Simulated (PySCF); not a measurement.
Isomers of C5H10S, mass 102.050 u with the commonest isotopes. Level of theory: PySCF, PBE0-D3(BJ)/def2-SVP geometry optimisation, gas phase. One conformer each, none proved a minimum here; rigid rotors.

Task: Order these by out-of-plane moment Σ m c² = (Ia + Ib − Ic)/2, smallest first.
A. `[CH3:1][CH2:2][S:3][CH:4]1[CH2:5][CH2:6]1` with C1–C2–S3–C4 68°, C2–S3–C4–C5 71°
B. `[SH:1][CH:2]1[CH2:3][CH2:4][CH2:5][CH2:6]1` with H–S1–C2–C3 -58°, S1–C2–C3–C4 83°, C2–C3–C4–C5 24°, C3–C4–C5–C6 0°, C4–C5–C6–C2 -25°
C. `CC(C)(C)C=S`
D. `[CH3:1][CH2:2][C@@H:3]1[CH2:4][C@@H:5]1[SH:6]` with C1–C2–C3–C4 -83°, C4–C5–S6–H -146°
E. `[CH3:1][S:2][CH:3]1[CH2:4][CH2:5][CH2:6]1` with C1–S2–C3–C4 -72°, S2–C3–C4–C5 -137°, C3–C4–C5–C6 18°, C4–C5–C6–C3 -19°, S2–C3–C6–C5 142°
F. `[CH3:1][CH:2]([CH3:3])[C@H:4]1[CH2:5][S:6]1` with C1–C2–C4–C5 83°
G. `[CH3:1][S:2][C@@H:3]1[CH2:4][C@@H:5]1[CH3:6]` with C1–S2–C3–C4 151°
H. `[CH2:1]=[CH:2][S:3][CH2:4][CH2:5][CH3:6]` with C1–C2–S3–C4 3°, C2–S3–C4–C5 78°, S3–C4–C5–C6 65°

Result: F (12.92 u·Å²), E (14.72 u·Å²), D (21.75 u·Å²), A (25.48 u·Å²), G (28.88 u·Å²), H (32.14 u·Å²), B (43.19 u·Å²), C (55.34 u·Å²).

Task: Order these by dipole moment, largest first.
A. `[CH2:1]=[CH:2][S:3][CH2:4][CH2:5][CH3:6]` with C1–C2–S3–C4 3°, C2–S3–C4–C5 78°, S3–C4–C5–C6 65°
B. `CC(C)(C)C=S`
C. `[CH3:1][CH2:2][C@@H:3]1[CH2:4][C@@H:5]1[SH:6]` with C1–C2–C3–C4 -83°, C4–C5–S6–H -146°
D. `[CH3:1][CH:2]([CH3:3])[C@H:4]1[CH2:5][S:6]1` with C1–C2–C4–C5 83°
E. `[SH:1][CH:2]1[CH2:3][CH2:4][CH2:5][CH2:6]1` with H–S1–C2–C3 -58°, S1–C2–C3–C4 83°, C2–C3–C4–C5 24°, C3–C4–C5–C6 0°, C4–C5–C6–C2 -25°

Result: B (2.41 D), D (1.97 D), E (1.76 D), C (1.47 D), A (1.19 D).

Task: Order these by rotational constant B, largest first.
A. `[CH2:1]=[CH:2][S:3][CH2:4][CH2:5][CH3:6]` with C1–C2–S3–C4 3°, C2–S3–C4–C5 78°, S3–C4–C5–C6 65°
B. `[CH3:1][S:2][C@@H:3]1[CH2:4][C@@H:5]1[CH3:6]` with C1–S2–C3–C4 151°
C. `[CH3:1][S:2][CH:3]1[CH2:4][CH2:5][CH2:6]1` with C1–S2–C3–C4 -72°, S2–C3–C4–C5 -137°, C3–C4–C5–C6 18°, C4–C5–C6–C3 -19°, S2–C3–C6–C5 142°
D. `[CH3:1][CH:2]([CH3:3])[C@H:4]1[CH2:5][S:6]1` with C1–C2–C4–C5 83°
E. `[SH:1][CH:2]1[CH2:3][CH2:4][CH2:5][CH2:6]1` with H–S1–C2–C3 -58°, S1–C2–C3–C4 83°, C2–C3–C4–C5 24°, C3–C4–C5–C6 0°, C4–C5–C6–C2 -25°
F. `[CH3:1][CH2:2][C@@H:3]1[CH2:4][C@@H:5]1[SH:6]` with C1–C2–C3–C4 -83°, C4–C5–S6–H -146°

Result: E (2215 MHz), B (2118 MHz), D (1950 MHz), A (1814 MHz), C (1772 MHz), F (1643 MHz).

| SMILES | point group | Ia (u·Å²) | Ib (u·Å²) | Ic (u·Å²) | κ | μa (D) | μb (D) | μc (D) |
| --- | --- | --- | --- | --- | --- | --- | --- | --- |
| C=CSCCC | C1 | 113.57 | 278.56 | 327.85 | -0.81 | 0.56 | 0.94 | 0.47 |
| CC[C@@H]1C[C@@H]1S | C1 | 93.82 | 307.67 | 357.99 | -0.88 | 1.00 | 0.35 | 1.02 |
| CCSC1CC1 | C1 | 92.27 | 282.62 | 323.93 | -0.88 | 0.03 | 1.56 | 0.16 |
| CC(C)(C)C=S | – | 113.51 | 282.65 | 285.47 | -0.99 | 2.35 | 0.53 | 0.00 |
| CSC1CCC1 | C1 | 76.69 | 285.18 | 332.44 | -0.90 | 0.49 | 1.30 | 0.67 |
| CS[C@@H]1C[C@@H]1C | C1 | 112.33 | 238.57 | 293.14 | -0.72 | 0.51 | 0.86 | 1.14 |
| SC1CCCC1 | Cs | 109.94 | 228.12 | 251.69 | -0.84 | 1.76 | 0.00 | 0.16 |
| CC(C)[C@H]1CS1 | C1 | 99.61 | 259.15 | 332.93 | -0.76 | 1.47 | 1.29 | 0.20 |

Cost: 8 timed runs behind this (PBE0-D3(BJ)/def2-SVP geometry optimisation; inputs of 16 atoms) needed 28 s to 2.2 min of wall time each (median 45 s), on one thread of AMD EPYC 7R43 or Intel Xeon Platinum 8259CL (where recorded). Some hosts were shared, so the times are rough.
